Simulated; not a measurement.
Stretching the Cl1–H2 bond in HCl (multiplicity 1 held). Energies count from the point at 1.282 Å.


Unrestricted levels (U-) break spin symmetry where that is lower. Active spaces are followed from rest. Curves can end on different states.

Frozen-core correlation.

The values were computed with an electronic-structure code (Gaussian orbitals).

Problem. What is the computed energy at R = 5.128 Å (U-wB97X-V/cc-pV(T+d)Z)?

Solution. 106.0 kcal/mol

Problem. Estimate the energy at R = 5.128 Å that FIC-MRCISD+Q on CASSCF(8,5)/cc-pV(T+d)Z returns for this input.

Solution. 104.0 kcal/mol

Problem. Predict the energy at R = 5.128 Å from U-CCSD/cc-pV(T+d)Z.

Solution. 103.1 kcal/mol

Doubts at one or more of the structures used: a spin-contaminated determinant (U-wB97X-V/cc-pV(T+d)Z, U-CCSD/cc-pV(T+d)Z).

The program is an electronic-structure code.
